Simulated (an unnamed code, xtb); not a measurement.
Pulling on the S1–H2 bond in SH (multiplicity 2 held). Energies count from the point at 1.347 Å.


```csv
level,energy at R = 5.389 Å (eV),minus FCI/cc-pV(D+d)Z,cost
GFN2-xTB,4.337,0.884,-
RO-HF/cc-pV(D+d)Z,8.667,5.213,-
U-HF/cc-pV(D+d)Z,2.582,-0.871,-
U-MP2/cc-pV(D+d)Z,3.347,-0.107,-
RO-SCS-MP2/cc-pV(D+d)Z,2.205,-1.249,-
U-SCS-MP2/cc-pV(D+d)Z,3.406,-0.047,-
U-CCSD/cc-pV(D+d)Z,3.412,-0.041,-
U-CCSD(T)/cc-pV(D+d)Z,3.443,-0.010,×1
"CASSCF(7,5)/cc-pV(D+d)Z",3.085,-0.368,-
"SC-NEVPT2 on CASSCF(7,5)/cc-pV(D+d)Z",3.378,-0.075,-
"FIC-NEVPT4(SD) on CASSCF(7,5)/cc-pV(D+d)Z",3.428,-0.025,-
"FIC-MRCISD on CASSCF(7,5)/cc-pV(D+d)Z",3.412,-0.041,-
"FIC-MRCISD+Q on CASSCF(7,5)/cc-pV(D+d)Z",3.434,-0.019,-
FCI/cc-pV(D+d)Z,3.453,0.000,×30
```

 Full CI is exact for the correlated electrons in its own basis alone.

The rows run from 2.205 (RO-SCS-MP2/cc-pV(D+d)Z) to 8.667 eV (RO-HF/cc-pV(D+d)Z). In cc-pV(D+d)Z the value moves U-HF 2.582, U-MP2 3.347, U-CCSD 3.412, U-CCSD(T) 3.443, a shift of 0.861 from U-HF to U-CCSD(T).

Restricted levels (R-, RO-) in cc, def2 and unpolarised 6-31G sets keep to the state of the molecule at rest. U- levels take the lowest unrestricted solution at each point, which mixes spins at long bonds. Active spaces are followed from rest. Full CI gives the lowest state of the spin. Curves can end on different states.

Frozen-core correlation.

Doubts at one or more of the structures used: a restricted determinant that unrestricted orbitals would lower (RO-HF/cc-pV(D+d)Z, RO-SCS-MP2/cc-pV(D+d)Z); a spin-contaminated determinant (U-HF/cc-pV(D+d)Z, U-MP2/cc-pV(D+d)Z, U-SCS-MP2/cc-pV(D+d)Z, U-CCSD/cc-pV(D+d)Z, U-CCSD(T)/cc-pV(D+d)Z).

The values were computed with the unnamed code (Gaussian orbitals); xtb for the GFN methods. Each number belongs to the level named beside it. The GFN methods have no spin term and hold the electronic entropy of 300 K.

Costs are rough ratios of core time to U-CCSD(T)/cc-pV(D+d)Z (about 4 s over the structures, on one shared machine); a dash marks a level with no comparable run of its own.

The unnamed code is a quantum-chemistry and plane-wave program.
